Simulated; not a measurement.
Results of PBE0-D3(BJ) (plane waves, PAW) for rock-salt SrS.

Run with plane-wave cutoff 460 eV, 8×8×8 k mesh, Fermi–Dirac smearing 0.01 eV, scalar-relativistic PAW data made under PBE.

The cell is scaled about its equilibrium volume:

```csv
V (Å³/atom),P (GPa),direct gap at Γ (eV),smallest gap on the k mesh (eV)
25.050,3.28,5.898,3.939
25.709,1.56,5.734,4.006
26.368,0.04,5.577,4.066
26.724,-0.69,5.496,4.096
27.028,-1.28,5.428,4.121
27.687,-2.44,5.286,4.170
```

The fundamental gap (4.07 eV at the equilibrium volume, on the SCF mesh) lies elsewhere than Γ–Γ.

Spin–orbit coupling is not included.
